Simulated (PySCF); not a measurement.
Calculated NMR data

- coordinates at the GFN2-xTB level
- J couplings at B3LYP/pcJ-1
- GIAO PBE0/pcSseg-1 shieldings
- program: PySCF
- a single conformation, no solvent model, non-relativistic Hamiltonian, one averaged value for each set of equivalent atoms

Chemical shifts δ = σref − σ; TMS for ¹H and ¹³C, all at this level. Multiplet labels drop J under 1 Hz and among equivalent protons, and merge close values. Unscaled 3J(H,H) run several per cent high. Splittings of carbon signals by F and P are missing where no couplings were computed. Where no couplings were computed, multiplicities follow the n + 1 count of equivalent neighbours, and m marks all less simple cases (inequivalent or close neighbours, rings, F or P nearby). Shifts are as computed. Against solution values, carbons near 30 ppm lie about +3 ppm off and those near 130 ppm about +5 ppm; carbons on Cl a further +6 ppm. Of 1211 compounds with measured shifts, 218 miss one by over three times the rms of a fit or turn the order of signals round; such compounds aren't used in these exercises. Carbons bonded to Cl come out too deshielded.

**1.** `F[C@@H]1C=CO/C1=C/Cl`, C$_{5}$H$_{4}$ClFO. ¹H NMR (500 MHz, computed): δ 6.75 (m, 1H), 6.59 (m, 1H), 6.48 (m, 1H), 5.71 (m, 1H). ¹³C{¹H} NMR (computed): δ 164.6 (C), 156.9 (CH), 119.3 (CH), 110.0 (CH), 93.4 (CH).

**2.** maleonitrile (C(=C/C#N)/C#N, C$_{4}$H$_{2}$N$_{2}$). ¹H NMR (500 MHz, computed): δ 6.08 (s, 2H). ¹³C{¹H} NMR (computed): δ 126.0 (CH), 119.3 (C).

**3.** SMILES C=C1C[C@H](OC=O)C1=C, C$_{7}$H$_{8}$O$_{2}$. ¹H NMR (500 MHz, computed): δ 8.18 (s, 1H), 6.01 (m, 1H), 5.87 (br s, 1H), 5.82 (br s, 1H), 5.64 (br s, 1H), 5.33 (br s, 1H), 3.07 (m, 1H), 3.01 (m, 1H). ¹³C{¹H} NMR (computed): δ 165.9 (CH), 157.1 (C), 149.7 (C), 116.9 (CH2), 113.4 (CH2), 70.0 (CH), 37.8 (CH2).

Wall-clock times: B3LYP/pcJ-1 indirect spin-spin coupling (8 atoms), 15 s; PBE0/pcSseg-1 NMR shielding (3 runs, 8 to 17 atoms), 5.2 to 94 s each. They ran on one thread of Arm Neoverse N1 (where recorded). The times give a sense of scale, and aren't a controlled comparison. Some hosts were shared with other jobs.
